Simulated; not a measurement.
Input (B3LYP-D3(BJ)/def2-TZVP):

Input:
```yaml
crystal:
  periodic: [false, false, false]
  atoms:
    - {symbol: P, position_ang: [-0.35254981, 0.05219053, 0.09577761]}
    - {symbol: H, position_ang: [-0.15753093, 1.54613379, 0.13641192]}
    - {symbol: H, position_ang: [0.98687547, -0.07992193, -0.24316741]}
    - {symbol: H, position_ang: [-0.47765394, -1.44872663, 0.03751363]}
basis:
  gaussian:
    orbitals: def2-TZVP
hamiltonian:
  xc: b3lyp
  dispersion: d3bj
magnetization: {spin_polarized: true, initial_magnetization: 2}
relax: {f_tol: 0.002, max_steps: 150}
```

End of the output:

```
the calculation of the forces begins
reference -9334.95402412 eV, -343.0532329273 hartree; 10, 8 occupied and 45, 47 virtual orbitals, 414 factors
relax step   5: F+E_penalty+E_count = -9335.01735014 eV  Δ(F+E_penalty+E_count) = -1.433e-6 eV  max|allowed force component| = 4.334e-4 eV/Å  Δτ_max = 0.0004 Å  (18 SCF iters, accepted)
integrals: 0.01 GiB planned
414 factors; their error is unknown
mean field: 0.13 GiB planned
mean field -9334.95383275 eV, -343.0532258947 hartree, gradient 1.9e-5 eV, S^2 2.008785; 1 other end points of the search recorded, 0 dependent functions left out
the calculation of the forces begins
reference -9334.95402412 eV, -343.0532329273 hartree; 10, 8 occupied and 45, 47 virtual orbitals, 414 factors
Total energy: -9335.01754151 eV, -343.0555671484 hartree
Atom 0 at    -0.316283     0.048563     0.086617 Å, force     0.000433     0.000024    -0.000089 eV/Å
Atom 1 at    -0.201222     1.586177     0.149583 Å, force    -0.000246     0.000087     0.000058 eV/Å
Atom 2 at     1.045634    -0.085622    -0.258032 Å, force    -0.000094    -0.000163     0.000013 eV/Å
Atom 3 at    -0.528989    -1.479442     0.048367 Å, force    -0.000093     0.000051     0.000018 eV/Å
Dipole moment:     0.065840    -0.006487    -0.016662 e Å
```
